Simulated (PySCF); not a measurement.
## Shieldings and the share of exact exchange

Molecule: `CN(C)C#N`, C₃H₆N₂.

Mapped SMILES: `[CH3:1][N:2]([CH3:3])[C:4]#[N:5]` (H(Xn): hydrogen on atom n).

GIAO shieldings (ppm, equivalent atoms averaged) in PySCF 2.14 on the PBE0-D3(BJ)/def2-SVP geometry, basis pcSseg-2, gas phase, non-relativistic:

```csv
functional,exact exchange (%),σ(C1/C3),σ(N2)
BLYP,0,131.6,215.8
BP86,0,136.2,220.2
PBE,0,136.5,220.2
B3LYP,20,136.7,224.4
PBE0,25,142.3,230.2
mPW1PW91,25,141.7,229.3
HF,100,152.5,251.6
```

Task: Fit each shielding as a line in the percentage of exact exchange.

Result: σ(C1/C3) = 135.3 + 0.18 x (rms 2.1 ppm); σ(N2) = 219.4 + 0.33 x (rms 2.0 ppm). The functionals also differ in their semilocal parts, which the line can't hold; Hartree–Fock has no correlation at all.

Task: What does the line predict for BHandHLYP (50 %), and what does the run give?

Result: σ(C1/C3): 144.3 predicted, 143.2 computed; σ(N2): 235.9 predicted, 236.0 computed ppm.

Run times: 8 timed runs behind this (inputs of 11 atoms) needed 9 to 26 s of wall time each (median 21 s), on one thread of Intel Xeon 6975P-C (where recorded). Some hosts were shared with other jobs.
